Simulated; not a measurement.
Results of r²SCAN+rVV10 (plane waves, PAW) for 1T (CdI2-type) CdI2.

Run with plane-wave cutoff 600 eV, 12×12×6 k mesh (along the axes of the cell as run), scalar-relativistic PAW data made under PBE.

Computed at the level's own relaxed cell.

Q: What does this level give for the Young modulus, elastic constant C13, Poisson ratio, Voigt–Reuss–Hill bulk modulus, elastic constant C12, elastic constant C11, elastic constant C33, elastic constant C44 and elastic constant C66?

A: 
- Young modulus: 23.7 GPa
- elastic constant C13: 8.56 GPa
- Poisson ratio: 0.288
- Voigt–Reuss–Hill bulk modulus: 18.7 GPa
- elastic constant C12: 17.3 GPa
- elastic constant C11: 45.5 GPa
- elastic constant C33: 22.3 GPa
- elastic constant C44: 5.45 GPa
- elastic constant C66: 14.1 GPa

Elastic constants are with the ions relaxed.

Spin–orbit coupling is not included.
